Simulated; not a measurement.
Input file for the program: R-PBE0/def2-TZVPPD on H2S (SMILES S) with ghost functions, monomers drawn apart or pushed together. Files ending in .json are basis or fitting sets from the Basis Set Exchange.

Input:
```yaml
crystal:
  periodic: [false, false, false]
  atoms:
    - {symbol: S, position_ang: [0.90049841, 0.60423596, 3.83058043]}
    - {symbol: H, position_ang: [1.40632686, -0.60445425, 4.13273667]}
    - {symbol: H, position_ang: [-0.24644870, 0.36841486, 4.49163832]}
basis:
  gaussian:
    orbitals: def2-TZVPPD.json
    ghost_atoms:
      - {symbol: Al, position_ang: [-0.25202210, -0.12635167, 0.49225603]}
      - {symbol: H, position_ang: [-1.00168848, -1.49315276, 0.80039847]}
      - {symbol: H, position_ang: [-1.11700855, 1.19676598, 0.33867608]}
      - {symbol: H, position_ang: [1.19678043, -0.18373076, -0.15599863]}
hamiltonian:
  xc: {name: PBE0}
scf: {lower_state_search: off}
```

The log:

```
WARN dft: RAYON_NUM_THREADS=2 ignored (pool sized by the plan → 2); use --threads N
Functional definition: PBE0
these checks for a lower state are left out or cut short: stability, starts, cluster_reference, orbital_swaps, neighbouring_geometries, increment
integrals: 0.08 GiB planned
927 factors; their error is unknown
mean field: 0.70 GiB planned
mean field evaluation 1: about -10864.0675 eV, gradient 1.2e1 eV
mean field evaluation 2: about -10864.2116 eV, gradient 1.1e1 eV
mean field evaluation 4: about -10864.4879 eV, gradient 3.6e-1 eV
mean field evaluation 8: about -10864.5142 eV, gradient 2.4e-3 eV
mean field -10864.51417964 eV, -399.2635318694 hartree, gradient 2.9e-6 eV, S^2 0.000000; 0 other end points of the search recorded, 0 dependent functions left out
reference -10864.51421993 eV, -399.2635333502 hartree; 9, 9 occupied and 175, 175 virtual orbitals, 927 factors
Total energy: -10864.51421993 eV, -399.2635333502 hartree
Checks for a lower state left out: stability, starts, cluster_reference, orbital_swaps, neighbouring_geometries, increment
```

The calculation finished and met its thresholds.

Cost: very roughly 1.7 core-seconds.
